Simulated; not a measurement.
Input file:

```yaml
crystal:
  periodic: [false, false, false]
  atoms:
    - { symbol: H, position_ang: [-0.1441, -0.122, 0.2121] }
    - { symbol: C, position_ang: [-0.3173, 1.085, -0.4722] }
    - { symbol: O, position_ang: [0.2491, 1.0053, -1.7318] }
    - { symbol: C, position_ang: [0.0401, -1.3203, 0.901] }
    - { symbol: H, position_ang: [-1.3919, 1.1889, -0.5719] }
    - { symbol: H, position_ang: [0.1285, 1.8333, 0.1794] }
    - { symbol: H, position_ang: [1.209, 1.05, -1.6653] }
    - { symbol: H, position_ang: [0.766, -1.1114, 1.6712] }
    - { symbol: H, position_ang: [-0.9297, -1.5718, 1.3003] }
    - { symbol: H, position_ang: [0.3903, -2.0369, 0.1771] }
magnetization:
  spin_polarized: true
  initial_magnetization: 1
basis:
  gaussian: { orbitals: def2-SVPD }
hamiltonian:
  xc: b3lyp
relax:
  f_tol: 0.15
  max_steps: 25
  restrain:
    - { distance: [0, 3], at: 2.37, k: 30.0 }
    - { distance: [1, 0], at: 1.07, k: 30.0 }
```

Run as:

```bash
$ dft run input.yaml --threads 4 --pin off --max-ram 5120MiB --backend cpu --events-out ev --progress --plain --runs-dir out
```

Hardware: 4 threads of Arm Neoverse N1, with other jobs on the host.

Problem. Roughly how long does this run take, and how much memory?

Solution. 22 s, with a peak of 0.24 GiB, for 8 ionic steps.
